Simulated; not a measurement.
Basis-set extrapolation for CH5OPS (`OCSP`) (PBE0-D4/def2-TZVP geometry, frozen core, the Gaussian-basis code of the program). Multiplicity 1, RHF reference.

```
                      def2-TZVPP   def2-QZVPP
                 HF  -853.974364  -854.001214
    MP2 correlation    -0.747116    -0.806829
CCSD(T) correlation    -0.826860      not run
```

Energies in hartree. Use E(X) = E(∞) + A·exp(−7.88·√X) for Hartree–Fock and E(X) = E(∞) + B·X^(−2.97) for correlation, with X = 3 and 4, and add CCSD(T) minus MP2 of the smaller set to the MP2 limit.

What is the CCSD(T) energy at the basis-set limit?

HF limit: -854.001214 + (-0.026850) × 0.13774 = -854.00491. MP2 limit: -0.806829 + (-0.059713) × 0.74074 = -0.85106. Higher-order term: -0.826860 − (-0.747116) = -0.07974. Total: -854.93571 hartree, 3.66 eV below CCSD(T)/def2-TZVPP.

Wall-clock times of runs on this molecule (9 atoms): PBE0-D4/def2-TZVPP single point, 7 s; PBE0-D4/def2-TZVP vibrational analysis, 4.5 min. They ran on 2 threads of Intel Xeon Platinum 8259CL. The hosts were shared with other jobs. The program was a development build.
